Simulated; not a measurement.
Ga2S3 (Cc, No. 9), treated with PBEsol (PAW).

Settings: plane-wave cutoff 520 eV, 6×6×6 k mesh, Fermi–Dirac smearing 0.01 eV, scalar-relativistic PAW data made under PBE.

Cell (relaxed at this level):

Ga2S3 is taken in the monoclinic space group Cc (No. 9), Pearson symbol mS20. Cell: a = 11.123 Å, b = 6.393 Å, c = 7.005 Å, α = γ = 90.00°, β = 121.03°. Ga1 on 4a is coordinated by 4 S at 2.207–2.327 Å (tetrahedral). Ga2 on 4a has 4 S at 2.205–2.332 Å (tetrahedral). S1 on 4a is coordinated by 3 Ga at 2.313–2.327 Å (trigonal pyramidal). S2 on 4a sees 3 Ga at 2.313–2.332 Å (trigonal pyramidal). S3 on 4a has 2 Ga at 2.205–2.207 Å (bent). (Neighbours: up to the widest gap in distance over summed covalent radii, below 1.35, at either atom; cation-cation and far metal-metal contacts left out.)
(The calculation used a cell of 10 atoms; values per cell refer to that cell.)

Question: What does this level give for the band gap?

Answer: 
* **band gap**: 1.76 eV (on the SCF k mesh)

Spin–orbit coupling is not included.

Computed values are for the static lattice.

Cost on a shared machine: around 9 core-minutes (rough).
